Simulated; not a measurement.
Program: an electronic-structure code.

input.yaml

```yaml
crystal:
  periodic: [false, false, false]
  atoms:
    - { symbol: Al, position_ang: [0.481295, 0.184782, -0.113377] }
    - { symbol: C, position_ang: [0.94467, -0.108302, 1.764489] }
    - { symbol: H, position_ang: [0.082586, -0.410411, 2.380545] }
    - { symbol: H, position_ang: [1.717098, -0.889665, 1.866064] }
    - { symbol: H, position_ang: [1.369404, 0.80613, 2.213084] }
    - { symbol: H, position_ang: [1.542139, 0.614981, -1.219302] }
    - { symbol: "N", position_ang: [-1.191201, -0.020522, -0.67477] }
    - { symbol: H, position_ang: [-1.981985, -0.288027, -0.098714] }
    - { symbol: H, position_ang: [-1.499306, 0.111034, -1.632019] }
basis:
  gaussian: { orbitals: def2-SVP }
hamiltonian:
  xc: pbe0
neb:
  order_check: false
  images: 7
  f_tol: 0.2
  max_iterations: 8
  final_atoms:
    - { symbol: Al, position_ang: [-1.21328973, 0.77667625, -2.39637458] }
    - { symbol: C, position_ang: [1.48031732, -0.04161165, 1.64382764] }
    - { symbol: H, position_ang: [0.68375272, 0.01388726, 0.88889028] }
    - { symbol: H, position_ang: [1.31383875, -0.90856221, 2.29766669] }
    - { symbol: H, position_ang: [1.47986993, 0.87485552, 2.2494052] }
    - { symbol: H, position_ang: [2.45304319, -0.14501262, 1.14435075] }
    - { symbol: "N", position_ang: [-1.50258282, -0.01281738, -0.79722662] }
    - { symbol: H, position_ang: [-1.3618459, -0.99900034, -0.5826442] }
    - { symbol: H, position_ang: [-1.86840346, 0.44158516, 0.03810485] }
  initial_path: idpp
  optimiser: quickmin
```

Launched with:

```bash
$ dft run input.yaml --threads 1 --pin off --max-ram 2048MiB --backend cpu --events-out ev --progress --plain --runs-dir out
```

Question: What happens when this is run?

Answer: The input was rejected before any iteration.

```
Error: YAML parse error: error: line 33 column 14: unknown variant `quickmin`, expected one of quadratic_models, fire, lbfgs
  --> <input>:33:14
   |
31 |     - { symbol: H, position_ang: [-1.86840346, 0.44158516, 0.03810485] }
32 |   initial_path: idpp
33 |   optimiser: quickmin
   |              ^ unknown variant `quickmin`, expected one of quadratic_models, fire, lbfgs
```

Run time: the PBE0/def2-SVP path search behind this (9 atoms in its input) lasted 0.02 s of wall time on one thread of Arm Neoverse V1. The host was shared, and the program was a development build.
